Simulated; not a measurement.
```yaml
crystal:
  periodic: [false, false, false]
  atoms:
    - {symbol: F, position_ang: [-1.619257, 1.331739, 0.895282]}
    - {symbol: C, position_ang: [-0.377629, 0.795238, 0.580463]}
    - {symbol: C, position_ang: [0.007225, 0.623720, -0.867444]}
    - {symbol: C, position_ang: [0.755750, -0.681209, -0.558805]}
    - {symbol: C, position_ang: [-0.196930, -0.725682, 0.724387]}
    - {symbol: F, position_ang: [0.392570, -1.144292, 1.949850]}
    - {symbol: H, position_ang: [0.421907, 1.334579, 1.165508]}
    - {symbol: H, position_ang: [-0.923472, 0.452131, -1.463035]}
    - {symbol: H, position_ang: [0.557745, 1.393775, -1.407987]}
    - {symbol: H, position_ang: [0.605021, -1.524096, -1.181818]}
    - {symbol: H, position_ang: [1.720565, -0.510064, -0.279100]}
    - {symbol: H, position_ang: [-1.195531, -1.229436, 0.569721]}
basis:
  gaussian: {orbitals: pcseg-2, final_grid: {core_spheres: 1, valence_spheres: 1, degree: 3}}
magnetization: {spin_polarized: true, initial_magnetization: 2}
hamiltonian: {xc: {name: r2SCAN}}
```

```sh
$ dft run in.yaml --threads 4 --pin off --events-out ev --progress --plain --max-ram 10444MiB
```

It prints (some lines left out):

```
Functional definition: r2SCAN
1262 factors; their error is unknown
mean field evaluation 1: about -9656.4489 eV, gradient 5.2e1 eV
mean field evaluation 2: about -9619.4867 eV, gradient 9.8e1 eV
mean field evaluation 4: about -9667.0045 eV, gradient 2.4e1 eV
mean field evaluation 8: about -9670.1202 eV, gradient 8.5e-1 eV
mean field evaluation 16: about -9909.8069 eV, gradient 2.3e1 eV
mean field evaluation 32: about -10022.4518 eV, gradient 7.1e0 eV
mean field evaluation 64: about -9910.0855 eV, gradient 2.3e1 eV
mean field evaluation 128: about -10025.6424 eV, gradient 1.8e-2 eV
a density is far from that of the atoms, so the factors are made again for it
2459 factors; integrals over basis functions are off by at most 1.1e-4 eV
mean field evaluation 192: about -10002.6797 eV, gradient 1.3e-2 eV
mean field -10017.60598468 eV, -368.1402297598 hartree, gradient 2.5e-5 eV, S^2 9.943221; 11 other end points of the search recorded, 0 dependent functions left out
reference -10017.60603273 eV, -368.1402315255 hartree; 25, 23 occupied and 239, 241 virtual orbitals, 2459 factors
Total energy: -10017.60603273 eV, -368.1402315255 hartree
```

Something in this input is off. What?

The integration grid is far too coarse. The calculation finished and met its thresholds. The result belongs to that input, not to the molecule as meant.
